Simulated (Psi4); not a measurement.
# HNCO (isocyanic acid): BLYP/def2-TZVPP

Aim: the energy change on altering one bond length of HNCO (isocyanic acid) at BLYP/def2-TZVPP, from 2 runs. 

The results are computed with Psi4 1.11.

6 further runs of the same task are left out: 6 that didn't finish.

## Step 1: The structure to begin with

The species is HNCO (4 atoms), meant as a singlet with charge 0. SMILES: `N=C=O`. Geometry: relaxed at PBE0-D4/def2-TZVP.

Bond lengths: N1–C2 1.208 Å, C2–O3 1.161 Å, N1–H4 1.004 Å. Angles: N1–C2–O3 173.0°, C2–N1–H4 125.4°.

## Step 2: Energy and forces at BLYP/def2-TZVPP

File chno.xyz:

```xyz
4
CHNO
N      0.505000    -0.390800    -0.422600
C     -0.462300     0.160800     0.046400
O     -1.461800     0.645200     0.383400
H      1.419000    -0.415200    -0.007200
```

File calc.py:

```python
import psi4

psi4.set_memory('1600 MB')
psi4.set_num_threads(1)
psi4.core.set_output_file('run.log', False)

with open('chno.xyz') as f:
    atoms = ''.join(f.readlines()[2:])
mol = psi4.geometry('0 1\n' + atoms + 'symmetry c1\nno_reorient\nno_com')

psi4.set_options({
    'basis': 'def2-TZVPP',
    'puream': True,
    'e_convergence': 1e-09,
    'd_convergence': 1e-08,
    'scf_type': 'pk',
    'dft_radial_points': 99,
    'dft_spherical_points': 590,
})

e, wfn = psi4.gradient("blyp", return_wfn=True)
psi4.oeprop(wfn, "LOWDIN_CHARGES", "MAYER_INDICES", "MULLIKEN_CHARGES")
print('gradient / Eh bohr^-1')
print(e.np.round(6))
print(f'energy = {wfn.energy():.10f} Eh')
```

Run with:

```sh
$ python calc.py
```

run.log:

```text
gradient() will perform analytic gradient computation.

   => Loading Basis Set <=

    Name: DEF2-TZVPP
    Role: ORBITAL
    Keyword: BASIS

         ---------------------------------------------------------
                                   SCF
                              RKS Reference
                        1 Threads,   1525 MiB Core
         ---------------------------------------------------------

  ==> Geometry <==

    Molecular point group: c1
    Full point group: C1

    Geometry (in Angstrom), charge = 0, multiplicity = 1:

       Center              X                  Y                   Z               Mass
    ------------   -----------------  -----------------  -----------------  -----------------
         N            0.505000000000    -0.390800000000    -0.422600000000    14.003074004430
         C           -0.462300000000     0.160800000000     0.046400000000    12.000000000000
         O           -1.461800000000     0.645200000000     0.383400000000    15.994914619570
         H            1.419000000000    -0.415200000000    -0.007200000000     1.007825032230

  Running in c1 symmetry.

  Rotational constants: A =     11.43004  B =      0.30635  C =      0.29835 [cm^-1]
  Rotational constants: A = 342664.03219  B =   9184.02213  C =   8944.29860 [MHz]
  Nuclear repulsion =   59.480594069378874

  Charge       = 0
  Multiplicity = 1
  Electrons    = 22
  Nalpha       = 11
  Nbeta        = 11

  ==> Algorithm <==

  SCF Algorithm Type is PK.
  DIIS enabled.
  MOM disabled.
  Fractional occupation disabled.
  Guess Type is SAD.
  Energy threshold   = 1.00e-09
  Density threshold  = 1.00e-08
  Integral threshold = 1.00e-12

  ==> Primary Basis <==

  Basis Set: DEF2-TZVPP
    Blend: DEF2-TZVPP
    Number of shells: 39
    Number of basis functions: 107
    Number of Cartesian functions: 123
    Spherical Harmonics?: true
    Max angular momentum: 3

  ==> DFT Potential <==

   => LibXC <=

    Version 7.1.2

   => Composite Functional: BLYP <=

    BLYP GGA Exchange-Correlation Functional

    Deriv               =              1
    GGA                 =           TRUE
    Meta                =          FALSE

    Exchange Hybrid     =          FALSE
    MP2 Hybrid          =          FALSE

   => Exchange Functionals <=

    1.0000     XC_GGA_X_B88

   => Correlation Functionals <=

    1.0000     XC_GGA_C_LYP

   => LibXC Density Thresholds  <==

    XC_GGA_C_LYP:  1.00E-14
    XC_GGA_X_B88:  1.00E-15

   => Molecular Quadrature <=

    Radial Scheme          =       TREUTLER
    Pruning Scheme         =           NONE
    Nuclear Scheme         =       TREUTLER

    Blocking Scheme        =         OCTREE
    BS radius alpha        =              1
    Pruning alpha          =              1
    Radial Points          =             99
    Spherical Points       =            590
    Total Points           =         224575
    Total Blocks           =           1694
    Max Points             =            256
    Max Functions          =            106
    Weights Tolerance      =       1.00E-15

  ==> Integral Setup <==

  Using in-core PK algorithm.
   Calculation information:
      Number of atoms:                   4
      Number of AO shells:              39
      Number of primitives:             68
      Number of atomic orbitals:       123
      Number of basis functions:       107

      Integral cutoff                 1.00e-12
      Number of threads:                 1

  Performing in-core PK
  Using 33391062 doubles for integral storage.
  We computed 290043 shell quartets total.
  Whereas there are 304590 unique shell quartets.

  ==> DiskJK: Disk-Based J/K Matrices <==

    J tasked:                  Yes
    K tasked:                   No
    wK tasked:                  No
    Memory [MiB]:             1000
    Schwarz Cutoff:          1E-12

  Cached 20.0% of DFT collocation blocks in 0.120 [GiB].

  Minimum eigenvalue in the overlap matrix is 2.4230417637E-04.
  Reciprocal condition number of the overlap matrix is 3.9826486105E-05.
    Using symmetric orthogonalization.

  ==> Pre-Iterations <==

  SCF Guess: Superposition of Atomic Densities via on-the-fly atomic UHF (no occupation information).

   -------------------------
    Irrep   Nso     Nmo
   -------------------------
     A        107     107
   -------------------------
    Total     107     107
   -------------------------

  ==> Iterations <==

                        Total Energy        Delta E     RMS |[F,P]|

   @RKS iter SAD:  -168.34287783179064   -1.68343e+02   0.00000e+00
   @RKS iter   1:  -168.40935471727531   -6.64769e-02   8.68087e-03 DIIS/ADIIS
   @RKS iter   2:  -167.78172930175867    6.27625e-01   1.32159e-02 DIIS/ADIIS
   @RKS iter   3:  -168.64169802553650   -8.59969e-01   4.14919e-03 DIIS/ADIIS
   @RKS iter   4:  -168.71468186928399   -7.29838e-02   2.18590e-03 DIIS/ADIIS
   @RKS iter   5:  -168.73062188943268   -1.59400e-02   8.72500e-04 DIIS/ADIIS
   @RKS iter   6:  -168.73407634656868   -3.45446e-03   8.54118e-05 DIIS
   @RKS iter   7:  -168.73411139510259   -3.50485e-05   1.46381e-05 DIIS
   @RKS iter   8:  -168.73411240084346   -1.00574e-06   4.74432e-06 DIIS
   @RKS iter   9:  -168.73411251309656   -1.12253e-07   2.53816e-07 DIIS
   @RKS iter  10:  -168.73411251338746   -2.90896e-10   4.80141e-08 DIIS
   @RKS iter  11:  -168.73411251339706   -9.60654e-12   1.18124e-08 DIIS
   @RKS iter  12:  -168.73411251339786   -7.95808e-13   7.78208e-10 DIIS
  Energy and wave function converged.

  ==> Post-Iterations <==

   Electrons on quadrature grid:
      Ntotal   =   22.0000000130 ; deviation = 1.295e-08

    Orbital Energies [Eh]
    ---------------------

    Doubly Occupied:

       1A    -18.827205     2A    -14.030208     3A    -10.040067
       4A     -1.022759     5A     -0.863326     6A     -0.550744
       7A     -0.452065     8A     -0.415885     9A     -0.412655
      10A     -0.289948    11A     -0.266568

    Virtual:

      12A     -0.030436    13A     -0.001745    14A      0.023575
      15A      0.077589    16A      0.162544    17A      0.176458
      18A      0.193610    19A      0.269914    20A      0.292971
      21A      0.345421    22A      0.374398    23A      0.397719
      24A      0.413361    25A      0.495921    26A      0.523195
      27A      0.532379    28A      0.563349    29A      0.627471
      30A      0.742886    31A      0.776353    32A      0.789368
      33A      0.844889    34A      0.915592    35A      1.048121
      36A      1.100070    37A      1.216149    38A      1.246292
      39A      1.293105    40A      1.300904    41A      1.310261
      42A      1.374260    43A      1.472618    44A      1.509844
      45A      1.565756    46A      1.582925    47A      1.616213
      48A      1.877328    49A      1.888103    50A      1.973843
      51A      2.050996    52A      2.256964    53A      2.257332
      54A      2.370253    55A      2.529831    56A      2.540679
      57A      2.643640    58A      2.653418    59A      2.714092
      60A      2.773622    61A      2.800459    62A      2.827005
      63A      2.895132    64A      2.895980    65A      2.903507
      66A      3.083086    67A      3.152635    68A      3.229424
      69A      3.229612    70A      3.406733    71A      3.442034
      72A      3.482378    73A      3.534068    74A      3.743235
      75A      3.815715    76A      3.853133    77A      4.005959
      78A      4.209622    79A      4.348390    80A      4.379546
      81A      4.435674    82A      4.497895    83A      4.657685
      84A      4.830117    85A      4.885361    86A      5.015346
      87A      5.015738    88A      5.249940    89A      5.264147
      90A      5.421050    91A      5.440068    92A      5.474466
      93A      5.677382    94A      5.746145    95A      5.993098
      96A      6.136982    97A      6.162022    98A      6.204948
      99A      6.426353   100A      6.484084   101A      6.701544
     102A      6.736009   103A      6.949191   104A      7.130131
     105A     23.401821   106A     32.151309   107A     43.632305

    Final Occupation by Irrep:
              A
    DOCC [    11 ]
    NA   [    11 ]
    NB   [    11 ]

  @RKS Final Energy:  -168.73411251339786

   => Energetics <=

    Nuclear Repulsion Energy =             59.4805940693788742
    One-Electron Energy =                -346.7943669702781904
    Two-Electron Energy =                 139.8399076190112851
    DFT Exchange-Correlation Energy =     -21.2602472315098154
    Empirical Dispersion Energy =           0.0000000000000000
    VV10 Nonlocal Energy =                  0.0000000000000000
    Total Energy =                       -168.7341125133978608

Computation Completed

Properties will be evaluated at   0.000000,   0.000000,   0.000000 [a0]

Properties computed using the SCF density matrix

 Multipole Moments:

 ------------------------------------------------------------------------------------
     Multipole            Electronic (a.u.)      Nuclear  (a.u.)        Total (a.u.)
 ------------------------------------------------------------------------------------

 L = 1.  Multiply by 2.5417464519 to convert [e a0] to [Debye]
 Dipole X            :         18.7482747          -17.9792323            0.7690424
 Dipole Y            :         -5.7060604            5.6230691           -0.0829914
 Dipole Z            :         -0.4770011            0.7184739            0.2414728
 Magnitude           :                                                    0.8103227

 ------------------------------------------------------------------------------------

	total time  =         51 seconds =       0.85 minutes

         ------------------------------------------------------------
                                   SCF GRAD
         ------------------------------------------------------------

  ==> Geometry <==

    Molecular point group: c1
    Full point group: C1

    Geometry (in Angstrom), charge = 0, multiplicity = 1:

       Center              X                  Y                   Z               Mass
    ------------   -----------------  -----------------  -----------------  -----------------
         N            0.505000000000    -0.390800000000    -0.422600000000    14.003074004430
         C           -0.462300000000     0.160800000000     0.046400000000    12.000000000000
         O           -1.461800000000     0.645200000000     0.383400000000    15.994914619570
         H            1.419000000000    -0.415200000000    -0.007200000000     1.007825032230

  Nuclear repulsion =   59.480594069378874

  ==> Basis Set <==

  Basis Set: DEF2-TZVPP
    Blend: DEF2-TZVPP
    Number of shells: 39
    Number of basis functions: 107
    Number of Cartesian functions: 123
    Spherical Harmonics?: true
    Max angular momentum: 3

  ==> DirectJKGrad: Integral-Direct SCF Gradients <==

    Gradient:                    1
    J tasked:                  Yes
    K tasked:                   No
    wK tasked:                  No
    Integrals threads:           1
    Schwarz Cutoff:          1E-12

  ==> DFT Potential <==

   => LibXC <=

    Version 7.1.2

   => Composite Functional: BLYP <=

    BLYP GGA Exchange-Correlation Functional

    Deriv               =              1
    GGA                 =           TRUE
    Meta                =          FALSE

    Exchange Hybrid     =          FALSE
    MP2 Hybrid          =          FALSE

   => Exchange Functionals <=

    1.0000     XC_GGA_X_B88

   => Correlation Functionals <=

    1.0000     XC_GGA_C_LYP

   => LibXC Density Thresholds  <==

    XC_GGA_C_LYP:  1.00E-14
    XC_GGA_X_B88:  1.00E-15

   => Molecular Quadrature <=

    Radial Scheme          =       TREUTLER
    Pruning Scheme         =           NONE
    Nuclear Scheme         =       TREUTLER

    Blocking Scheme        =         OCTREE
    BS radius alpha        =              1
    Pruning alpha          =              1
    Radial Points          =             99
    Spherical Points       =            590
    Total Points           =         224575
    Total Blocks           =           1694
    Max Points             =            256
    Max Functions          =            106
    Weights Tolerance      =       1.00E-15

  -Total Gradient:
     Atom            X                  Y                   Z
    ------   -----------------  -----------------  -----------------
       1       -0.012870394831     0.010077453615     0.010983677780
       2       -0.009777061028     0.002772924368    -0.000126880526
       3        0.028708679785    -0.013511724281    -0.008968459799
       4       -0.006060809452     0.000661327901    -0.001888159851

	total time  =         27 seconds =       0.45 minutes

Properties will be evaluated at   0.000000,   0.000000,   0.000000 [a0]
OEProp: No title given, name of density matrix used for the following properties is 'SCF density'
  Mulliken Charges: (a.u.)
   Center  Symbol    Alpha    Beta     Spin     Total
       1     N     3.60339  3.60339  0.00000 -0.20677
       2     C     2.91555  2.91555  0.00000  0.16889
       3     O     4.07501  4.07501  0.00000 -0.15002
       4     H     0.40605  0.40605  0.00000  0.18790

   Total alpha = 11.00000, Total beta = 11.00000, Total charge =  0.00000

  Lowdin Charges: (a.u.)
   Center  Symbol    Alpha    Beta     Spin     Total
       1     N     3.40816  3.40816  0.00000  0.18368
       2     C     3.17994  3.17994  0.00000 -0.35989
       3     O     3.89208  3.89208  0.00000  0.21583
       4     H     0.51981  0.51981  0.00000 -0.03962

  Total alpha = 11.00000, Total beta = 11.00000, Total charge =  0.00000

  Mayer Bond Indices:

  Irrep: 1 Size: 4 x 4

                 1                   2                   3                   4

    1     0.00000000000000     2.05011800559526     0.22255060802838     0.94628527586774
    2     2.05011800559526     0.00000000000000     2.15939179974855     0.04842306534035
    3     0.22255060802838     2.15939179974855     0.00000000000000     0.02441769569963
    4     0.94628527586774     0.04842306534035     0.02441769569963     0.00000000000000

  Atomic Valences:

 #  #
 Irrep: 1
      1:    3.218953889491379
      2:    4.257932870684157
      3:    2.406360103476554
      4:    1.019126036907712
```

The script printed:

```text
gradient / Eh bohr^-1
[[-0.01287   0.010077  0.010984]
 [-0.009777  0.002773 -0.000127]
 [ 0.028709 -0.013512 -0.008968]
 [-0.006061  0.000661 -0.001888]]
energy = -168.7341125134 Eh
```

It took 83 s on 1 thread of AMD EPYC, shared host; peak memory 0.59 GiB.

(Part 1 of 2 ends here.)
